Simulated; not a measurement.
**MgSiN2 (Pna2₁, No. 33)**

Calculation: HSE06 (PAW).

Run with plane-wave cutoff 460 eV, 4×4×4 k mesh, Fermi–Dirac smearing 0.01 eV, scalar-relativistic PAW data made under PBE.

Cell (measured lattice):

```
CELL_PARAMETERS angstrom
      5.27080     0.00000     0.00000
      0.00000     6.46920     0.00000
      0.00000     0.00000     4.98400
ATOMIC_POSITIONS crystal
  N  0.04860 0.09560 0.34720
  N  0.95140 0.90440 0.84720
  N  0.45140 0.59560 0.84720
  N  0.54860 0.40440 0.34720
  N  0.10860 0.65530 0.41020
  N  0.89140 0.34470 0.91020
  N  0.39140 0.15530 0.91020
  N  0.60860 0.84470 0.41020
  Si 0.06930 0.12490 0.00000
  Si 0.93070 0.87510 0.50000
  Si 0.43070 0.62490 0.50000
  Si 0.56930 0.37510 0.00000
  Mg 0.08450 0.62250 0.98660
  Mg 0.91550 0.37750 0.48660
  Mg 0.41550 0.12250 0.48660
  Mg 0.58450 0.87750 0.98660
```

```yaml
band_gap: 5.52 eV (on the SCF k mesh) (indirect)
smallest_direct_gap_on_the_k_points_sampled: 5.97 eV
```

Note: cell and atoms aren't relaxed at this level (largest force component 0.15 eV/Å, pressure -1.2 GPa).

The program is a quantum-chemistry and plane-wave code.
